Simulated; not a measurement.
A made-up structure of CH2OS2, singlet:

O1  (-1.494, -1.675, -1.614)
C2  (0.755, -0.834, 0.160)
S3  (-0.578, -0.394, -0.948)
S4  (-0.760, 1.602, -0.568)
H5  (1.107, 0.036, 0.748)
H6  (-1.714, 1.528, 0.380)
(Å)

It is relaxed with PBE-D4/def2-SVP and then PBE0-D4/def2-TZVP. Atoms count as bonded within 1.22 times the sum of their covalent radii (H–H: 0.88 Å). The end point is not checked to be a true minimum.

(1) Does its bonding change? (A judgement: the text doesn't fix the answer.)

Results:

(1) The calculation gives: No: no bond forms or breaks.

Where it ends: The first stage lowers the energy by 2.34 eV in 26 steps. It ends as CH₂OS₂ ([CH][S]([O])[SH]):
O1  (-1.561, -1.010, -1.101)
C2  (0.899, -1.024, -0.018)
S3  (-0.438, -0.392, -0.428)
S4  (-0.995, 1.615, -0.100)
H5  (1.608, -0.369, 0.483)
H6  (-2.197, 1.444, -0.678)
(Å)

Labels in which every atom is bracketed show which atoms are joined, not bond orders.

For scale, one of the runs: PBE0-D4/def2-TZVP relaxation, 148 basis functions, launched by `dft run in.yaml --threads 2 --pin off --events-out ev --progress --plain --max-ram 4352MiB`. Hardware: 2 CPU threads of an Arm Neoverse V2, shared host. Wall time about 27 s.
